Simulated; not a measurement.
The input, for the program:

```yaml
crystal:
  periodic: [false, false, false]
  atoms:
    - {symbol: W, position_ang: [0.000000, 0.000000, 0.181746]}
    - {symbol: N, position_ang: [0.000000, 0.000000, -2.011657]}
    - {symbol: H, position_ang: [0.000000, 0.839054, -2.597158]}
    - {symbol: H, position_ang: [0.000000, -0.839054, -2.597158]}
basis:
  gaussian: {orbitals: def2-SVP}
total_charge: 1
magnetization: {spin_polarized: false, initial_magnetization: 8}
correlation: {method: bccd_t, electrons: outside_noble_gas, diis_vectors: 12}
```

```sh
$ dft run in.yaml --threads 1 --pin off --events-out ev --progress --plain --max-ram 2393MiB
```

Log:

```
567 factors; integrals over basis functions are off by at most 8.6e-4 eV
mean field evaluation 1: about -3301.1607 eV, gradient 2.0e1 eV
mean field evaluation 2: about -3301.1694 eV, gradient 2.0e1 eV
mean field evaluation 4: about -3302.2062 eV, gradient 1.0e1 eV
mean field evaluation 8: about -3302.8202 eV, gradient 2.3e-1 eV
mean field evaluation 16: about -3301.1602 eV, gradient 2.0e1 eV
mean field evaluation 32: about -3300.1348 eV, gradient 8.7e-1 eV
mean field evaluation 64: about -3298.9373 eV, gradient 7.5e0 eV
mean field -3302.82168363 eV, -121.3764581404 hartree, gradient 2.4e-6 eV, S^2 20.000000; 2 other end points of the search recorded, 0 dependent functions left out
mean field evaluation 96: about -3303.0706 eV, gradient 2.2e-1 eV
determinant -3302.82168363 eV, -121.3764581404 hartree, with singles and doubles -3308.11898754 eV, -121.5711304687 hartree
determinant -3300.15821416 eV, -121.2785774429 hartree, with singles and doubles -3305.09814118 eV, -121.4601164123 hartree
determinant -3300.03657497 eV, -121.2741072852 hartree, with singles and doubles -3304.96790246 eV, -121.4553302277 hartree
5 core orbitals not correlated: weight in the atoms' cores, before any rotation towards them, 0.994 or more for the frozen orbitals, at most 0.004 for the correlated occupied ones
reference -3302.82168363 eV, -121.3764581404 hartree; 10, 2 occupied and 41, 49 virtual orbitals, 567 factors
second order -4.49650662 eV of doubles, -0.08608401 eV of singles
cycle   1  -5.29564869 eV  change    1.7e-3 eV  update   3.4e-3
cycle   2  -5.29452849 eV  change    1.1e-3 eV  update   1.1e-3
cycle   3  -5.29405835 eV  change    4.7e-4 eV  update   5.5e-4
cycle   4  -5.29396835 eV  change    9.0e-5 eV  update   2.3e-4
cycle   5  -5.29394106 eV  change    2.7e-5 eV  update   1.2e-4
cycle   6  -5.29393904 eV  change    2.0e-6 eV  update   5.8e-5
cycle   7  -5.29395116 eV  change   -1.2e-5 eV  update   1.7e-5
cycle   8  -5.29395075 eV  change    4.2e-7 eV  update   7.3e-6
perturbative correction -0.08486911 eV, -0.0031188823 hartree
Total energy: -3308.20050349 eV, -121.5741261244 hartree
```

Ran on 1 thread of Arm Neoverse V1, shared host: 4.7 s wall, 0.21 GiB peak host memory.
